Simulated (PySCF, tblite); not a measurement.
# C5H10O: changes of charge

Aim: compute the changes of charge of C5H10O (`CCC(=O)CC`).

Computed with tblite 0.8.0 and PySCF 2.14.0 and routines of our own; the level stands in each step. Atoms count from 0.

## (1) The system as given

16 atoms, charge 0, multiplicity 1; geometry from: start built from the parent or by distance geometry.

## (2) Optimising the geometry with GFN2-xTB

What the job is given:

```
{"job": {"kind": "relax", "xc": "GFN2-xTB", "basis": "xTB"}, "charge": 0, "multiplicity": 1}
C      2.542200    -0.359000     0.209000
C      1.191500    -0.087600    -0.506100
C      0.049100    -0.039700     0.487400
O      0.171600    -0.161900     1.676800
C     -1.330000     0.218800    -0.136800
C     -2.459700     0.272800     0.864300
H      3.340600    -0.385800    -0.526800
H      2.762000     0.448900     0.940600
H      2.515900    -1.310800     0.755300
H      0.997300    -0.900800    -1.197400
H      1.244700     0.851300    -1.029500
H     -1.287500     1.167700    -0.687600
H     -1.535200    -0.576700    -0.850900
H     -3.399400     0.457300     0.368900
H     -2.287900     1.091200     1.602400
H     -2.530400    -0.667600     1.443800
```

Launch:

```
$ OMP_NUM_THREADS=1 python redox_run.py task.json out
```

The driver reads the jobs from task.json and runs them one after another.

What it wrote:

```text
step      E/eV     max force
  0    -540.36035    1.418
  1    -540.41915    0.293
  2    -540.42506    0.204
  3    -540.42781    0.304
  4    -540.42944    0.132
  5    -540.43059    0.115
  6    -540.43188    0.095
  7    -540.43274    0.091
  8    -540.43377    0.067
  9    -540.43439    0.069
 10    -540.43488    0.050
 11    -540.43524    0.050
 12    -540.43551    0.040
 13    -540.43564    0.022
 14    -540.43570    0.017
 15    -540.43575    0.015
 16    -540.43578    0.016
 17    -540.43581    0.011
 18    -540.43582    0.008
 19    -540.40124    0.543
 20    -540.42407    0.261
 21    -540.43479    0.194
 22    -540.43590    0.269
 23    -540.43658    0.053
 24    -540.43678    0.061
 25    -540.43707    0.035
 26    -540.43718    0.029
 27    -540.43725    0.017
 28    -540.43728    0.014
 29    -540.43731    0.017
 30    -540.43734    0.020
 31    -540.43737    0.014
 32    -540.43739    0.014
 33    -540.43741    0.012
 34    -540.43742    0.012
 35    -540.43744    0.009
```

Relaxation path: (not every step is listed) (the energy doesn't fall at every step)

```csv
step,energy from step 0 (eV),largest force (eV/Å)
0,0.0000,1.4179
1,-0.0588,0.2926
2,-0.0647,0.2045
3,-0.0675,0.3042
4,-0.0691,0.1322
5,-0.0702,0.1152
6,-0.0715,0.0955
7,-0.0724,0.0912
8,-0.0734,0.0672
10,-0.0745,0.0504
12,-0.0752,0.0396
14,-0.0753,0.0168
16,-0.0754,0.0155
18,-0.0755,0.0084
20,-0.0637,0.2613
22,-0.0755,0.2695
24,-0.0764,0.0615
26,-0.0768,0.0286
28,-0.0769,0.0143
30,-0.0770,0.0202
31,-0.0770,0.0143
32,-0.0770,0.0143
33,-0.0771,0.0122
34,-0.0771,0.0117
35,-0.0771,0.0090
```

Distances of close pairs at the start and the end, largest changes first:

```csv
bond,before (Å),after (Å),change (Å)
C0–C1,1.552,1.523,-0.029
C5–H14,1.115,1.087,-0.029
C0–H7,1.112,1.087,-0.025
C5–H15,1.107,1.087,-0.020
C2–C4,1.536,1.517,-0.019
C1–H10,1.076,1.092,+0.016
C4–C5,1.510,1.523,+0.013
C0–H8,1.098,1.087,-0.011
```

The end geometry stands in the next job.

## (3) Infrared spectrum with GFN2-xTB

What the job is given:

```
{"job": {"kind": "ir", "xc": "GFN2-xTB", "basis": "xTB"}, "charge": 0, "multiplicity": 1}
C      2.524678    -0.302985     0.208068
C      1.172579    -0.190656    -0.483815
C      0.034109    -0.032796     0.506564
O      0.176254    -0.168520     1.693539
C     -1.299209     0.311046    -0.130509
C     -2.448812     0.234333     0.865454
H      3.317883    -0.453136    -0.520006
H      2.733821     0.601498     0.773784
H      2.519231    -1.139441     0.902017
H      0.974634    -1.093560    -1.068195
H      1.159174     0.653762    -1.176253
H     -1.218087     1.325120    -0.531717
H     -1.471271    -0.359547    -0.975160
H     -3.385548     0.520937     0.394107
H     -2.258554     0.897522     1.705236
H     -2.544969    -0.777384     1.251488
```

What it wrote:

```text
mode    cm-1     km/mol
  1      28.6      0.03
  2      43.5      0.23
  3     166.5      0.13
  4     181.4      0.41
  5     194.9      0.35
  6     285.0      8.96
  7     403.5      0.03
  8     469.5      0.33
  9     623.2      3.89
 10     737.1      0.19
 11     822.3     11.26
 12     831.9     36.73
 13     988.3      0.05
 14    1003.0     54.81
 15    1038.3     17.22
 16    1058.4      1.10
 17    1096.1      2.22
 18    1120.3     60.66
 19    1120.7      1.37
 20    1218.1      0.02
 21    1241.3      0.62
 22    1310.1      7.82
 23    1320.6     39.66
 24    1410.2      7.66
 25    1410.7      1.56
 26    1440.6      3.21
 27    1448.4     10.61
 28    1489.2      0.10
 29    1489.6      5.86
 30    1499.3      3.19
 31    1499.4      5.58
 32    1779.3    283.13
 33    2953.5      0.47
 34    2957.9     35.31
 35    2975.2     10.37
 36    2981.4     39.85
 37    3040.0     59.40
 38    3040.6     20.38
 39    3046.7      2.26
 40    3047.1     54.16
 41    3053.7      7.37
 42    3054.3     30.42
ZPE 364.380  H(298)-E 387.925  G(298)-E 282.510 kJ/mol  S 353.56 J/(mol K)
```

Which atoms move in the most intense modes:

```csv
cm⁻¹,km/mol,atoms
832,36.7,C2 14 %
1003,54.8,"C2 25 %, C0 15 %, C5 15 %, H13 13 %"
1120,60.7,"C2 21 %, C1 13 %, C0 11 %"
1321,39.7,"C4 18 %, C1 18 %, H12 14 %, H10 14 %"
1779,283.1,"C2 62 %, O3 37 %"
2981,39.9,"H10 39 %, H12 37 %"
3040,59.4,"H6 64 %, H13 28 %"
3047,54.2,"H15 51 %, H7 23 %, H14 12 %"
```

## (4) Relaxing the molecule at PBE0-D3(BJ)/ma-def2-SVP

Settings changed since step 3:

```diff
@@ -1,2 +1,2 @@
-{"job": {"kind": "ir", "xc": "GFN2-xTB", "basis": "xTB"}, "charge": 0, "multiplicity": 1}
+{"job": {"xc": "PBE0", "basis": "ma-def2-SVP", "d3": "d3bj", "grid": 1, "kind": "geom"}, "charge": 0, "multiplicity": 1}
 C      2.524678    -0.302985     0.208068
```

What it wrote:

```text
step   0  E = -271.27995911  max force = 0.020196
step   1  E = -271.28186271  max force = 0.003702
step   2  E = -271.28190983  max force = 0.000114
step   3  E = -271.28191031  max force = 0.000038
optimisation converged
```

Wall time 31 s (1 thread of Arm Neoverse V1, shared host); peak memory 0.6 GiB.

Step by step:

```csv
step,energy from step 0 (eV),largest force component (eV/Å)
0,0.0000,1.0385
1,-0.0518,0.1904
2,-0.0531,0.0059
3,-0.0531,0.0020
```

Close pairs (by a distance rule), those that changed most:

```csv
bond,before (Å),after (Å),change (Å)
C0–H7,1.087,1.100,+0.013
C5–H15,1.087,1.100,+0.013
C5–H13,1.087,1.100,+0.013
C0–H6,1.087,1.100,+0.013
C1–H9,1.094,1.106,+0.012
C4–H11,1.094,1.106,+0.012
C5–H14,1.087,1.099,+0.012
C0–H8,1.087,1.099,+0.012
```

The next job starts from the end point, and lists it.

```csv
at the end point,value
point group (found at 0.08 Å tolerance),C2
"rotational constants (GHz, main isotopes)","8.932, 1.957, 1.675"
dipole moment (D),2.88
```

## (5) Harmonic vibrations (C5H10O): PBE0-D3(BJ)/ma-def2-SVP

What the job is given:

```
{"job": {"xc": "PBE0", "basis": "ma-def2-SVP", "d3": "d3bj", "grid": 2, "kind": "hessian"}, "charge": 0, "multiplicity": 1}
C      2.543781    -0.307391     0.205635
C      1.189026    -0.192338    -0.464242
C      0.032555    -0.032753     0.500552
O      0.173135    -0.171786     1.693994
C     -1.309687     0.309810    -0.111462
C     -2.470456     0.238547     0.860631
H      3.339752    -0.452579    -0.539195
H      2.776423     0.597424     0.786107
H      2.564883    -1.153229     0.907093
H      0.968958    -1.090571    -1.070680
H      1.157369     0.644775    -1.183663
H     -1.210227     1.325628    -0.537070
H     -1.467350    -0.345090    -0.986486
H     -3.412157     0.525541     0.370468
H     -2.306828     0.906372     1.718061
H     -2.587830    -0.778303     1.263084
```

What it wrote:

```text
coarse grid: 12720 points
cycle   1  E = -271.1061427906  dE =  5.094e-01  |g| = 7.668e-01  |ddm| = 4.439e+00
cycle   2  E = -270.7245043271  dE =  3.816e-01  |g| = 1.580e+00  |ddm| = 4.281e+00
cycle   3  E = -271.2299248322  dE = -5.054e-01  |g| = 1.571e-01  |ddm| = 3.538e+00
cycle   4  E = -271.2355980116  dE = -5.673e-03  |g| = 5.204e-02  |ddm| = 2.170e-01
cycle   5  E = -271.2362413794  dE = -6.434e-04  |g| = 6.348e-03  |ddm| = 7.216e-02
cycle   6  E = -271.2362498463  dE = -8.467e-06  |g| = 1.868e-03  |ddm| = 1.281e-02
final grid: 120968 points
cycle   7  E = -271.2819665458  dE = -1.310e-05  |g| = 1.293e-02  |ddm| = 6.411e-02
cycle   8  E = -271.2818865213  dE =  8.002e-05  |g| = 2.396e-02  |ddm| = 3.980e-02
cycle   9  E = -271.2820007242  dE = -1.142e-04  |g| = 2.688e-03  |ddm| = 2.893e-02
cycle  10  E = -271.2820023726  dE = -1.648e-06  |g| = 8.149e-05  |ddm| = 3.100e-03
cycle  11  E = -271.2820023741  dE = -1.553e-09  |g| = 3.404e-05  |ddm| = 3.021e-04
cycle  12  E = -271.2820023744  dE = -2.734e-10  |g| = 1.270e-05  |ddm| = 7.816e-05
cycle  13  E = -271.2820023744  dE = -4.354e-11  |g| = 1.170e-06  |ddm| = 2.317e-05
converged SCF energy = -271.2820023744

mode    cm-1
  1      53.2
  2      60.3
  3     193.8
  4     196.3
  5     218.1
  6     305.0
  7     413.7
  8     463.7
  9     638.8
 10     701.0
 11     804.0
 12     817.8
 13     986.6
 14     987.5
 15    1020.1
 16    1036.7
 17    1125.7
 18    1125.9
 19    1145.6
 20    1246.1
 21    1285.3
 22    1343.4
 23    1387.3
 24    1397.1
 25    1406.2
 26    1424.7
 27    1435.0
 28    1463.4
 29    1463.7
 30    1471.9
 31    1474.0
 32    1845.2
 33    3043.5
 34    3050.6
 35    3069.4
 36    3069.8
 37    3089.2
 38    3097.5
 39    3163.9
 40    3164.0
 41    3171.9
 42    3172.0
ZPE 371.015  H(298)-E 394.008  G(298)-E 290.436 kJ/mol  S 347.38 J/(mol K)
```

It took 9 min on 1 thread of Arm Neoverse V1, shared host; peak memory 2.2 GiB.

Zero-point energy 371.01 kJ/mol (xTB gave 364.38).

## (6) Single point (C5H10O): wB97X-D3(BJ)/ma-def2-TZVP

Geometry: PBE0-D3(BJ)/ma-def2-SVP.

Settings changed since step 5:

```diff
@@ -1,2 +1,2 @@
-{"job": {"xc": "PBE0", "basis": "ma-def2-SVP", "d3": "d3bj", "grid": 2, "kind": "hessian"}, "charge": 0, "multiplicity": 1}
+{"job": {"kind": "sp", "xc": "wB97X", "basis": "ma-def2-TZVP", "d3": "d3bj", "grid": 2}, "charge": 0, "multiplicity": 1}
 C      2.543781    -0.307391     0.205635
```

What it wrote:

```text
coarse grid: 12720 points
cycle   1  E = -271.8852476406  dE =  8.132e-01  |g| = 8.206e-01  |ddm| = 2.832e+00
cycle   2  E = -271.7649267095  dE =  1.203e-01  |g| = 1.223e+00  |ddm| = 1.709e+00
cycle   3  E = -272.0251944337  dE = -2.603e-01  |g| = 4.805e-02  |ddm| = 1.024e+00
cycle   4  E = -272.0258620672  dE = -6.676e-04  |g| = 2.607e-02  |ddm| = 8.684e-02
cycle   5  E = -272.0260433995  dE = -1.813e-04  |g| = 6.459e-03  |ddm| = 3.889e-02
cycle   6  E = -272.0260607877  dE = -1.739e-05  |g| = 1.881e-03  |ddm| = 1.524e-02
cycle   7  E = -272.0260628352  dE = -2.048e-06  |g| = 5.656e-04  |ddm| = 8.127e-03
final grid: 120968 points
cycle   8  E = -272.0125951562  dE = -5.368e-05  |g| = 5.086e-03  |ddm| = 7.774e-02
cycle   9  E = -272.0125936800  dE =  1.476e-06  |g| = 6.082e-03  |ddm| = 9.632e-03
cycle  10  E = -272.0125998808  dE = -6.201e-06  |g| = 6.205e-04  |ddm| = 3.871e-03
cycle  11  E = -272.0125999470  dE = -6.618e-08  |g| = 2.266e-04  |ddm| = 8.600e-04
cycle  12  E = -272.0125999601  dE = -1.314e-08  |g| = 2.090e-05  |ddm| = 2.907e-04
cycle  13  E = -272.0125999604  dE = -2.440e-10  |g| = 7.959e-06  |ddm| = 8.778e-05
converged SCF energy = -272.0125999604
```

Run time: 18 s. Hardware: 1 thread of Arm Neoverse V1, shared host; peak memory 1.1 GiB.

## (7) Single point (C5H10O+ (doublet)): wB97X-D3(BJ)/ma-def2-TZVP

Geometry: PBE0-D3(BJ)/ma-def2-SVP, that of another charge or spin state.

Settings changed since step 6:

```diff
@@ -1,2 +1,2 @@
-{"job": {"kind": "sp", "xc": "wB97X", "basis": "ma-def2-TZVP", "d3": "d3bj", "grid": 2}, "charge": 0, "multiplicity": 1}
+{"job": {"kind": "sp", "xc": "wB97X", "basis": "ma-def2-TZVP", "d3": "d3bj", "grid": 2}, "charge": 1, "multiplicity": 2}
 C      2.543781    -0.307391     0.205635
```

What it wrote:

```text
final grid: 120968 points
cycle   1  E = -271.5832579274  dE = -2.890e-03  |g| = 4.829e-01  |ddm| = 6.822e-01
cycle   2  E = -271.5151969333  dE =  6.806e-02  |g| = 6.444e-01  |ddm| = 5.854e-01
cycle   3  E = -271.6618456710  dE = -1.466e-01  |g| = 6.962e-02  |ddm| = 3.639e-01
cycle   4  E = -271.6643213702  dE = -2.476e-03  |g| = 1.689e-02  |ddm| = 5.286e-02
cycle   5  E = -271.6648375505  dE = -5.162e-04  |g| = 9.937e-03  |ddm| = 2.843e-02
cycle   6  E = -271.6650942021  dE = -2.567e-04  |g| = 5.288e-03  |ddm| = 2.309e-02
cycle   7  E = -271.6651992377  dE = -1.050e-04  |g| = 1.946e-03  |ddm| = 1.946e-02
cycle   8  E = -271.6652122595  dE = -1.302e-05  |g| = 6.377e-04  |ddm| = 8.137e-03
cycle   9  E = -271.6652131100  dE = -8.505e-07  |g| = 1.905e-04  |ddm| = 1.874e-03
cycle  10  E = -271.6652132230  dE = -1.130e-07  |g| = 6.158e-05  |ddm| = 6.232e-04
cycle  11  E = -271.6652132380  dE = -1.504e-08  |g| = 2.477e-05  |ddm| = 2.005e-04
cycle  12  E = -271.6652132407  dE = -2.638e-09  |g| = 1.159e-05  |ddm| = 8.840e-05
converged SCF energy = -271.6652132407
```

Wall time 36 s (1 thread of Arm Neoverse V1, shared host); peak memory 1.4 GiB.

## (8) Relaxing the molecule with GFN2-xTB

This step treats C5H10O+ (doublet), labelled `CCC(=[O+])CC` (the label fixes atoms and charge, not where charge and spin sit).

What the job is given:

```
{"job": {"kind": "relax", "xc": "GFN2-xTB", "basis": "xTB"}, "charge": 1, "multiplicity": 2}
C      2.560000    -0.313500     0.200400
C      1.178300    -0.183700    -0.487300
C      0.050000    -0.040400     0.503700
O      0.170600    -0.157200     1.673400
C     -1.312900     0.306000    -0.100100
C     -2.481500     0.236800     0.851900
H      3.340200    -0.446800    -0.550200
H      2.787900     0.606400     0.791100
H      2.573900    -1.160100     0.905900
H      0.959600    -1.093200    -1.065400
H      1.150500     0.640800    -1.190500
H     -1.218700     1.318900    -0.537200
H     -1.478500    -0.342700    -0.969900
H     -3.404700     0.523600     0.361600
H     -2.314300     0.923300     1.718600
H     -2.594200    -0.776400     1.284100
```

What it wrote:

```text
step      E/eV     max force
  0    -526.54925    1.746
  1    -526.64735    0.897
  2    -526.66521    1.040
  3    -526.68129    0.348
  4    -526.68818    0.267
  5    -526.69376    0.159
  6    -526.69677    0.149
  7    -526.69965    0.127
  8    -526.70281    0.146
  9    -526.70592    0.152
 10    -526.70807    0.117
 11    -526.70958    0.084
 12    -526.71107    0.120
 13    -526.71270    0.120
 14    -526.71396    0.070
 15    -526.71471    0.060
 16    -526.71524    0.048
 17    -526.71573    0.064
 18    -526.71620    0.058
 19    -526.71660    0.046
 20    -526.71698    0.063
 21    -526.71745    0.075
 22    -526.71805    0.067
 23    -526.71877    0.070
 24    -526.71959    0.064
 25    -526.72042    0.084
 26    -526.72114    0.094
 27    -526.72173    0.074
 28    -526.72231    0.052
 29    -526.72299    0.060
 30    -526.72368    0.058
 31    -526.72414    0.047
 32    -526.72437    0.029
 33    -526.72450    0.029
 34    -526.72467    0.037
 35    -526.72505    0.068
 36    -526.72583    0.115
 37    -526.72728    0.161
 38    -526.72933    0.179
 39    -526.73140    0.123
 40    -526.73328    0.102
 41    -526.73475    0.090
 42    -526.73641    0.143
 43    -526.73796    0.134
 44    -526.73952    0.112
 45    -526.74065    0.094
 46    -526.74168    0.073
 47    -526.74276    0.088
 48    -526.74355    0.062
 49    -526.74408    0.051
 50    -526.74449    0.045
 51    -526.74483    0.046
 52    -526.74509    0.046
 53    -526.74531    0.036
 54    -526.74565    0.043
 55    -526.74607    0.064
 56    -526.74671    0.083
 57    -526.74744    0.081
 58    -526.74826    0.085
 59    -526.74921    0.078
 60    -526.75039    0.118
 61    -526.75175    0.144
 62    -526.75311    0.124
 63    -526.75417    0.071
 64    -526.75484    0.052
 65    -526.75521    0.047
 66    -526.75541    0.048
 67    -526.75531    0.080
 68    -526.75566    0.027
 69    -526.75574    0.020
 70    -526.75586    0.015
 71    -526.75589    0.012
 72    -526.75592    0.009
```

Step by step: (not every step is listed)

```csv
step,energy from step 0 (eV),largest force (eV/Å)
0,0.0000,1.7462
1,-0.0981,0.8967
2,-0.1160,1.0396
3,-0.1320,0.3478
4,-0.1389,0.2668
5,-0.1445,0.1592
6,-0.1475,0.1490
7,-0.1504,0.1265
8,-0.1536,0.1459
13,-0.1635,0.1204
18,-0.1669,0.0578
23,-0.1695,0.0696
28,-0.1731,0.0518
33,-0.1753,0.0287
38,-0.1801,0.1786
43,-0.1887,0.1344
48,-0.1943,0.0619
53,-0.1961,0.0364
58,-0.1990,0.0851
63,-0.2049,0.0714
67,-0.2061,0.0800
68,-0.2064,0.0266
69,-0.2065,0.0196
70,-0.2066,0.0149
71,-0.2066,0.0124
72,-0.2067,0.0088
```

Distances of close pairs at the start and the end, largest changes first:

```csv
bond,before (Å),after (Å),change (Å)
C0–C1,1.549,1.508,-0.041
C1–C2,1.509,1.541,+0.032
C5–H14,1.118,1.087,-0.031
C0–H7,1.117,1.090,-0.027
C5–H15,1.107,1.090,-0.017
C0–H8,1.102,1.087,-0.015
C5–H13,1.084,1.095,+0.011
C4–H11,1.107,1.097,-0.010
```

The end geometry stands in the next job.

## (9) Infrared spectrum with GFN2-xTB

What the job is given:

```
{"job": {"kind": "ir", "xc": "GFN2-xTB", "basis": "xTB"}, "charge": 1, "multiplicity": 2}
C      2.495411    -0.220092     0.137068
C      1.108825    -0.403706    -0.425769
C      0.048742    -0.046445     0.634048
O      0.189110    -0.176907     1.793354
C     -1.220127     0.505665    -0.043358
C     -2.441155     0.174686     0.776684
H      3.204274    -0.515287    -0.643847
H      2.721384     0.820314     0.371381
H      2.657440    -0.827635     1.024110
H      0.896972    -1.458600    -0.639618
H      0.959937     0.177964    -1.335451
H     -1.034091     1.586231    -0.072536
H     -1.303670     0.134852    -1.064934
H     -3.303842     0.613427     0.264563
H     -2.376382     0.573753     1.786116
H     -2.636678    -0.896272     0.828195
```

What it wrote:

```text
mode    cm-1     km/mol
  1      29.2      2.28
  2      85.3      0.17
  3     212.3      0.97
  4     218.6      3.33
  5     236.0      0.78
  6     296.3      9.93
  7     347.9      1.79
  8     468.2      4.15
  9     590.8      2.66
 10     725.3      0.56
 11     775.6     97.20
 12     792.3     12.63
 13     798.9     51.06
 14     949.6      2.40
 15     954.1     91.08
 16    1024.8    158.99
 17    1030.9     20.83
 18    1071.6      3.45
 19    1072.6      2.10
 20    1152.5     30.63
 21    1166.2      0.35
 22    1194.4     55.98
 23    1214.5     15.13
 24    1313.5    235.68
 25    1327.2      3.25
 26    1347.0    369.19
 27    1353.4      2.64
 28    1385.8     30.28
 29    1392.1     13.89
 30    1445.1     30.25
 31    1445.4     14.54
 32    1849.2    182.91
 33    2922.9      9.62
 34    2924.5     14.12
 35    2941.3    322.94
 36    2945.6     26.68
 37    3004.5     14.29
 38    3007.9      0.06
 39    3017.1     84.93
 40    3020.8     18.63
 41    3058.6     10.59
 42    3059.7      2.17
ZPE 353.913  H(298)-E 377.281  G(298)-E 271.319 kJ/mol  S 355.40 J/(mol K)
```

Which atoms move in the most intense modes:

```csv
cm⁻¹,km/mol,atoms
776,97.2,"C2 57 %, C1 18 %, C4 17 %"
954,91.1,"H6 20 %, H13 19 %"
1025,159.0,"C2 11 %, H10 11 %, H12 11 %"
1314,235.7,"H13 22 %, H6 21 %, H14 16 %, H8 15 %"
1347,369.2,"H15 18 %, H7 17 %, H13 17 %, H6 16 %"
1849,182.9,"C2 59 %, O3 41 %"
2941,322.9,"H6 66 %, H13 25 %"
3017,84.9,"H7 81 %, H15 11 %"
```

## (10) Optimising the geometry at PBE0-D3(BJ)/ma-def2-SVP

This step treats C₅H₁₀O+ (doublet), labelled `CCC(=[O+])CC` (the label fixes atoms and charge, not where charge and spin sit).

Settings changed since step 9:

```diff
@@ -1,2 +1,2 @@
-{"job": {"kind": "ir", "xc": "GFN2-xTB", "basis": "xTB"}, "charge": 1, "multiplicity": 2}
+{"job": {"xc": "PBE0", "basis": "ma-def2-SVP", "d3": "d3bj", "grid": 1, "kind": "geom"}, "charge": 1, "multiplicity": 2}
 C      2.495411    -0.220092     0.137068
```

What it wrote:

```text
step   0  E = -270.93652886  max force = 0.021991
step   1  E = -270.94142127  max force = 0.007221
step   2  E = -270.94176489  max force = 0.003585
step   3  E = -270.94193334  max force = 0.001227
step   4  E = -270.94196627  max force = 0.001271
step   5  E = -270.94197564  max force = 0.000707
step   6  E = -270.94197644  max force = 0.000151
optimisation converged
```

It took 94 s on 1 thread of Arm Neoverse V1, shared host; peak memory 0.61 GiB.

Step by step:

```csv
step,energy from step 0 (eV),largest force component (eV/Å)
0,0.0000,1.1308
1,-0.1331,0.3713
2,-0.1425,0.1843
3,-0.1471,0.0631
4,-0.1480,0.0654
5,-0.1482,0.0364
6,-0.1482,0.0078
```

Distances of close pairs at the start and the end, largest changes first:

```csv
bond,before (Å),after (Å),change (Å)
C2–O3,1.175,1.189,+0.014
C4–H12,1.090,1.103,+0.013
C1–H10,1.090,1.102,+0.012
C4–H11,1.097,1.109,+0.012
C1–H9,1.097,1.109,+0.012
C0–H8,1.087,1.098,+0.011
C5–H14,1.087,1.098,+0.011
C5–H15,1.090,1.099,+0.009
```

The final coordinates are the input of the step that follows.

```csv
at the end point,value
point group (found at 0.08 Å tolerance),C2
"rotational constants (GHz, main isotopes)","8.919, 1.895, 1.644"
⟨S²⟩,0.757
```

[end of part 1 of 3]
